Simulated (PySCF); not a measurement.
Species: chloroketene, C₂HClO.
Numbering: `[O:1]=[C:2]=[CH:3][Cl:4]` (hydrogens: H5 on C3)

Cartesian coordinates in Å at the PBE0-D3(BJ)/def2-TZVP level; atoms count from 1:
```xyz
5
C2HClO angstrom
O      1.9914   -0.2353   -0.0047
C      0.8517   -0.0430   -0.0068
C     -0.4405    0.1834   -0.0089
Cl    -1.5481   -1.1321   -0.0113
H     -0.8212    1.1929   -0.0062
```

Level: wB97X-D/pcSseg-2 in PySCF, non-relativistic, on one gas-phase PBE0-D3(BJ)/def2-TZVP geometry that isn't relaxed in the solvent. The solvent is an IEF-PCM continuum (van der Waals radii × 1.2). The model holds no explicit solvent molecules, cavitation or dispersion.

Gas phase at wB97X-D/pcSseg-2: HOMO -8.81 eV, LUMO -0.15 eV, dipole 1.26 D.

What does the continuum do to the energy, the frontier levels and the dipole at wB97X-D/pcSseg-2 in chloroform?

| solvent | ε | E(solvent) − E(gas) (kcal/mol) | polarisation term (kcal/mol) | distortion of the solute (kcal/mol) | HOMO (eV) | LUMO (eV) | dipole (D) |
| --- | --- | --- | --- | --- | --- | --- | --- |
| chloroform | 4.711 | -1.80 | -1.98 | 0.18 | -8.70 | -0.01 | 1.51 |

The polarisation term is half the interaction of the solute with the surface charges that it induces; the rest is the cost of distorting the solute's density. The sum is the electrostatic part of solvation alone.

Which radius a makes the point-dipole formula ΔE = −[(ε − 1)/(2ε + 1)]·μ²/a³ give the value in chloroform, with the gas-phase dipole?

μ = 0.497 au and |ΔE| = 0.00287 Eh give a = 1.66 Å; the farthest nucleus lies 2.00 Å from the centroid of the nuclei, so such a sphere wouldn't even hold the nuclei. The formula assumes a rigid point dipole at the centre of a sphere.

Give the dipole vector in the frame of the coordinates (D, pointing from negative to positive charge), gas and chloroform.

Gas (-0.38, 1.21, 0.00), solvent (-0.46, 1.44, 0.00). Its length changes by +20 % and its direction by less than 1°.

Hardware: an Arm Neoverse V1 with one thread (shared host). Cost: 9.8 s, 0.73 GiB resident at most. This is the whole shielding run at wB97X-D/pcSseg-2 in chloroform, SCF included.

Note: wB97X-D ran without an empirical dispersion term, which enters the total energy and its gradient alone.
